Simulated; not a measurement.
**BN (boron nitride) at 6 levels**

Wanted: a comparison of 6 runs (U-r2SCAN/3-21G, UCAM-B3LYP/3-21G, UCAM-B3LYP/6-31G, UHSE06/6-31G, UPBE/3-21G, UPBE0/3-21G) of BN (boron nitride). 

The results are computed with an electronic-structure code.

66 further runs of the same task are left out: 66 set aside as unsound or not needed.

### 1 Starting point

BN: 2 atoms, total charge 0, spin state triplet. SMILES: `B#N`. The N2–B1 distance was set to 1.903 Å, away from the relaxed value.

Bond lengths: B1–N2 1.903 Å.

### 2 A single-point energy at U-r2SCAN/3-21G (run 1)

The input, in.yaml:

```yaml
crystal:
  periodic: [false, false, false]
  atoms:
    - {symbol: B, position_ang: [0.000000, 0.000000, -0.634170]}
    - {symbol: N, position_ang: [0.000000, 0.000000, 1.268430]}
basis:
  gaussian: {orbitals: 3-21G.json}
magnetization: {spin_polarized: true, initial_magnetization: 2}
hamiltonian: {xc: {name: r2SCAN}}
accuracy: high
```

The basis set 3-21G is read from a file made from the Basis Set Exchange's data (not shown).

On the command line:

```sh
$ dft run in.yaml --threads 1 --pin off --max-ram 2610MiB --events-out events.jsonl --progress --plain --runs-dir runs
```

Output:

```text
Warning: RAYON_NUM_THREADS=1 ignored (pool sized by the plan → 1); use --threads N
Functional definition: r2SCAN
  name "r2SCAN"
  parameter k0 = 0.174
  parameter k1 = 0.065
  parameter a1 = 4.9479
  exchange = r2scan_x(k0 = k0, k1 = k1, a1 = a1)
  correlation = r2scan_c
385 factors; integrals over basis functions are off by at most 7.5e-9 eV
mean field evaluation 1: about -2141.5263 eV, gradient 2.4e1 eV
mean field evaluation 2: about -2063.3999 eV, gradient 8.9e1 eV
mean field evaluation 4: about -2145.0915 eV, gradient 1.6e0 eV
mean field evaluation 8: about -2145.1889 eV, gradient 3.0e-1 eV
mean field evaluation 16: about -2145.1966 eV, gradient 1.4e-2 eV
mean field evaluation 32: about -2145.5126 eV, gradient 3.2e-4 eV
mean field evaluation 64: about -2145.3330 eV, gradient 3.1e0 eV
mean field evaluation 96: about -2145.5100 eV, gradient 3.2e-1 eV
mean field evaluation 128: about -2144.6126 eV, gradient 3.5e0 eV
mean field -2145.51263440 eV, -78.8461350336 hartree, gradient 2.4e-8 eV, S^2 2.107276; 16 other end points of the search recorded, 0 dependent functions left out
reference -2145.51263519 eV, -78.8461350624 hartree; 7, 5 occupied and 11, 13 virtual orbitals, 385 factors
Total energy: -2145.51263519 eV, -78.8461350624 hartree
```

Run time: 3.6 s. Hardware: 1 thread of AMD EPYC 9R45 (Zen 5), shared host; peak memory 0.15 GiB.

### 3 The energy at UCAM-B3LYP/3-21G (run 2)

The input, molecule.yaml:

```yaml
crystal:
  periodic: [false, false, false]
  atoms:
    - {symbol: B, position_ang: [0.000000, 0.000000, -0.634170]}
    - {symbol: "N", position_ang: [0.000000, 0.000000, 1.268430]}
basis:
  gaussian:
    orbitals: 3-21G.json
magnetization:
  spin_polarized: true
  initial_magnetization: 2
hamiltonian:
  xc: {name: CAM-B3LYP}
accuracy: high
```

The basis set 3-21G is read from a file made from the Basis Set Exchange's data (not shown).

On the command line:

```sh
$ dft run molecule.yaml --threads 1 --pin off --max-ram 2610MiB --events-out events.jsonl --progress --plain --runs-dir runs
```

Output:

```text
Warning: RAYON_NUM_THREADS=1 ignored (pool sized by the plan → 1); use --threads N
Functional definition: CAM-B3LYP
  name "CAM-B3LYP"
  parameter alpha = 0.19
  parameter beta = 0.46
  parameter omega = 0.33/bohr
  parameter ac = 0.81
  exchange = (1 - alpha - beta)*b88_x + beta*b88_x_sr(omega) + alpha*exact_x + beta*exact_x_lr(omega)
  correlation = (1 - ac)*vwn5_c + ac*lyp_c
385 factors; integrals over basis functions are off by at most 7.5e-9 eV
148 factors; integrals over basis functions are off by at most 2.5e-9 eV
mean field evaluation 1: about -2141.1768 eV, gradient 2.3e1 eV
mean field evaluation 2: about -2108.0096 eV, gradient 7.6e1 eV
mean field evaluation 4: about -2144.7347 eV, gradient 1.7e0 eV
mean field evaluation 8: about -2144.8344 eV, gradient 6.4e-1 eV
mean field evaluation 16: about -2144.8691 eV, gradient 1.7e-3 eV
mean field evaluation 32: about -2145.4590 eV, gradient 7.4e-2 eV
mean field evaluation 64: about -2145.0753 eV, gradient 2.6e0 eV
mean field -2145.46002820 eV, -78.8442017913 hartree, gradient 1.3e-8 eV, S^2 2.016402; 3 other end points of the search recorded, 0 dependent functions left out
reference -2145.46003922 eV, -78.8442021964 hartree; 7, 5 occupied and 11, 13 virtual orbitals, 385 factors
Total energy: -2145.46003922 eV, -78.8442021964 hartree
```

Run time: 0.86 s. Hardware: 1 thread of AMD EPYC 9R45 (Zen 5), shared host.

Runs 3 to 4 aren't shown in full; the table further down has their settings and results.

### 4 A single-point energy at UPBE/3-21G (run 5)

The input, job.yaml:

```yaml
crystal:
  periodic: [false, false, false]
  atoms:
    - {symbol: B, position_ang: [0.000000, 0.000000, -0.634170]}
    - {symbol: N, position_ang: [0.000000, 0.000000, 1.268430]}
basis:
  gaussian:
    orbitals: 3-21G.json
magnetization:
  spin_polarized: true
  initial_magnetization: 2
hamiltonian:
  xc: pbe
accuracy: high
```

The basis set 3-21G is read from a file made from the Basis Set Exchange's data (not shown).

On the command line:

```sh
$ dft run job.yaml --threads 1 --pin off --max-ram 2610MiB --events-out events.jsonl --progress --plain --runs-dir runs
```

Output:

```text
Warning: RAYON_NUM_THREADS=1 ignored (pool sized by the plan → 1); use --threads N
Functional definition: PBE
  name "PBE"
  parameter kappa = 0.804
  parameter beta = 0.06672455060314922
  exchange = pbe_x(kappa = kappa, mu = beta*pi^2/3)
  correlation = pbe_c(beta = beta)
385 factors; integrals over basis functions are off by at most 7.5e-9 eV
mean field evaluation 1: about -2139.3688 eV, gradient 2.6e1 eV
mean field evaluation 2: about -2047.8929 eV, gradient 9.5e1 eV
mean field evaluation 4: about -2143.4832 eV, gradient 2.7e0 eV
mean field evaluation 8: about -2143.5499 eV, gradient 2.2e-1 eV
mean field evaluation 16: about -2143.6248 eV, gradient 9.8e-1 eV
mean field evaluation 32: about -2143.8250 eV, gradient 1.5e-8 eV
mean field evaluation 64: about -2143.6100 eV, gradient 2.2e0 eV
mean field -2143.82504643 eV, -78.7841173197 hartree, gradient 6.3e-9 eV, S^2 2.008549; 5 other end points of the search recorded, 0 dependent functions left out
reference -2143.82504805 eV, -78.7841173789 hartree; 7, 5 occupied and 11, 13 virtual orbitals, 385 factors
Total energy: -2143.82504805 eV, -78.7841173789 hartree
```

Wall time 0.78 s (1 thread of AMD EPYC 9R45 (Zen 5), shared host).

### 5 A single-point energy at UPBE0/3-21G (run 6)

The input, molecule.yaml:

```yaml
crystal:
  periodic: [false, false, false]
  atoms:
    - {symbol: B, position_ang: [0.000000, 0.000000, -0.634170]}
    - {symbol: N, position_ang: [0.000000, 0.000000, 1.268430]}
basis:
  gaussian: {orbitals: 3-21G.json}
magnetization: {spin_polarized: true, initial_magnetization: 2}
accuracy: high
hamiltonian: {xc: {name: PBE0}}
```

The basis set 3-21G is read from a file made from the Basis Set Exchange's data (not shown).

On the command line:

```sh
$ dft run molecule.yaml --threads 1 --pin off --max-ram 2610MiB --events-out events.jsonl --progress --plain --runs-dir runs
```

Output:

```text
Warning: RAYON_NUM_THREADS=1 ignored (pool sized by the plan → 1); use --threads N
Functional definition: PBE0
  name "PBE0"
  parameter a = 0.25
[... 2 set-up lines as earlier in the session ...]
  exchange = (1 - a)*pbe_x(kappa = kappa, mu = beta*pi^2/3) + a*exact_x
[... 1 set-up line as earlier in the session ...]
385 factors; integrals over basis functions are off by at most 7.5e-9 eV
mean field evaluation 1: about -2140.0864 eV, gradient 2.2e1 eV
mean field evaluation 2: about -2082.5928 eV, gradient 8.5e1 eV
mean field evaluation 4: about -2143.3883 eV, gradient 1.4e0 eV
mean field evaluation 8: about -2143.4899 eV, gradient 5.5e-1 eV
mean field evaluation 16: about -2143.4918 eV, gradient 1.8e-4 eV
mean field evaluation 32: about -2144.0056 eV, gradient 8.1e-3 eV
mean field evaluation 64: about -2143.6405 eV, gradient 2.7e0 eV
mean field -2144.00560566 eV, -78.7907527489 hartree, gradient 1.9e-8 eV, S^2 2.014489; 4 other end points of the search recorded, 0 dependent functions left out
reference -2144.00560688 eV, -78.7907527938 hartree; 7, 5 occupied and 11, 13 virtual orbitals, 385 factors
Total energy: -2144.00560688 eV, -78.7907527938 hartree
```

Wall time 0.78 s (1 thread of AMD EPYC 9R45 (Zen 5), shared host).

### 6 All runs side by side

| run | level | energy (Eh) | ⟨S²⟩ | wall time |
| --- | --- | --- | --- | --- |
| 1 | U-r2SCAN/3-21G | -78.846135 | 2.107 | 3.6 s |
| 2 | UCAM-B3LYP/3-21G | -78.844202 | 2.016 | 0.86 s |
| 3 | UCAM-B3LYP/6-31G | -79.263741 | 2.018 | 0.72 s |
| 4 | UHSE06/6-31G | -79.204273 | 2.016 | 1.3 s |
| 5 | UPBE/3-21G | -78.784117 | 2.009 | 0.78 s |
| 6 | UPBE0/3-21G | -78.790753 | 2.014 | 0.78 s |

### 7 Outcome

```
           quantity         value
run 6: total energy  -78.79075 Eh
        run 6: ⟨S²⟩         2.014
```

In words: Totals of different functionals can't be ranked against each other. Spin contamination of the reference: run 1 ⟨S²⟩ = 2.11. All runs together took 8 s, the longest 3.6 s.
